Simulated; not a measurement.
Compare A (`CC(F)=C=N`) with its isomer B (`CC1(F)C=N1`).

Calculated with an electronic-structure code (gas phase, PBE0-D4/def2-TZVP geometries, no zero-point term in ΔE). CCSD(T)/CBS adds triple-zeta CCSD(T) − MP2 to the extrapolated MP2 energy (def2 sets, frozen cores). DFT in def2-TZVPP. One conformer a species, not always the lowest.

A:

```xyz
9

C    -0.246   -1.143    0.568
C    -0.122   -0.156   -0.527
F    -0.246   -0.663   -1.776
C     0.115    1.126   -0.392
N     0.192    2.337   -0.227
H    -0.137   -0.652    1.535
H     0.522   -1.918    0.482
H    -1.226   -1.628    0.534
H     1.147    2.698   -0.196
```

B:

```xyz
9

C    -0.3826    1.0319    0.2698
C     0.2658   -0.1546   -0.3571
F     1.2469    0.2323   -1.2340
C     0.3205   -1.4918    0.1236
N    -0.5131   -1.3194   -0.8064
H     0.3502    1.6185    0.8273
H    -0.8140    1.6685   -0.5057
H    -1.1744    0.7164    0.9482
H     0.7007   -2.3018    0.7342
```

(1) Which is lower in electronic energy at CCSD(T)/CBS, and by how much? (Estimate.)

(2) Give E(B) − E(A) in kcal/mol with PBE0-D4, BLYP-D4, PBE-D4, CCSD(T)/def2-TZVPP, r2SCAN-D4, MP2/def2-TZVPP, B2PLYP. (Best estimate.)

(3) Does the order hold for the free energy at 298.15 K (harmonic terms from PBE0-D4)? (Best estimate.)

Largest T1 diagnostic: 0.013.

Answers

(1) Computed: A, by 2.1 kcal/mol.

(2) The calculation gave: PBE0-D4 3.2, BLYP-D4 9.9, PBE-D4 5.8, CCSD(T)/def2-TZVPP 2.4, r2SCAN-D4 4.8, MP2/def2-TZVPP -0.2, B2PLYP 5.2. The order is the other way round with MP2/def2-TZVPP.

(3) The calculation gave: Yes: G(B) − G(A) = +2.5 kcal/mol, for one conformer each.

From PBE to PBE0 (25 % exact exchange), in def2-TZVPP and without D4, E(B) − E(A) moves by −2.6 kcal/mol. In def2-TZVPP, CCSD(T) changes the Hartree–Fock value by −1.5 kcal/mol (the triples alone add +0.1 kcal/mol) and MP2 changes it by −4.1 kcal/mol.

Wall-clock times of runs on species here (9 atoms): BLYP-D4/def2-TZVPP single point (2 runs), 1.8 to 2.2 s each; PBE-D4/def2-TZVPP single point (2 runs), 2.3 to 2.7 s each; PBE0-D4/def2-TZVPP single point (2 runs), 2.3 to 2.8 s each; PBE0-D4/def2-TZVP relaxation (2 runs), 20 to 37 s each; CCSD(T)/def2-TZVPP single point (2 runs), 82 s to 2.2 min each; PBE0-D4/def2-TZVP vibrational analysis (2 runs), 1.9 to 2.3 min each. They ran on 2 threads of Arm Neoverse V2 or Intel Xeon Platinum 8488C. The hosts were shared, so the times are rough. The program was a development build.
